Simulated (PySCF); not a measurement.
These 3 structures share the formula C4H2Cl2. Theory: PySCF, PBE0-D3(BJ)/def2-SVP geometry optimisation, gas phase. One conformer each; no zero-point energy, no entropy. No frequencies were run at this level. Point groups hold within 0.08 Å.

**Question.** Rank from lowest to highest electronic energy at this level (kcal/mol).
A. `ClC(Cl)=C1C=C1`
B. `C=C1C(Cl)=C1Cl`
C. `Cl/C=C1C=C/1Cl`

**Answer.** B (0.0), C (0.6), A (2.6).

Neighbours under 2.5 kcal/mol apart (C=C1C(Cl)=C1Cl and Cl/C=C1C=C/1Cl; Cl/C=C1C=C/1Cl and ClC(Cl)=C1C=C1) can change places with a better method, another conformer or zero-point energy.

| SMILES | E (Eh) | E rel (kcal/mol) | dipole (D) | point group | A, B, C (MHz) |
| --- | --- | --- | --- | --- | --- |
| C=C1C(Cl)=C1Cl | -1073.02344 | 0.0 | 0.93 | C2v | 2927, 1570, 1022 |
| Cl/C=C1C=C/1Cl | -1073.02242 | 0.6 | 3.18 | Cs | 4340, 1256, 974.1 |
| ClC(Cl)=C1C=C1 | -1073.01936 | 2.6 | 3.99 | C2v | 3033, 1953, 1188 |

**Question.** As an exercise, what shares would exp(−E/RT) give at 2000 K from these electronic energies alone (no entropy, no degeneracies)?

**Answer.** RT = 3.974 kcal/mol: C=C1C(Cl)=C1Cl 42.1 %, Cl/C=C1C=C/1Cl 35.8 %, ClC(Cl)=C1C=C1 22.1 %.

Cost: 3 timed runs behind this (PBE0-D3(BJ)/def2-SVP geometry optimisation; inputs of 8 atoms) took 34 to 48 s of wall time each, on one thread of Arm Neoverse V1 or Intel Xeon Platinum 8488C (where recorded). Some hosts were shared with other jobs.
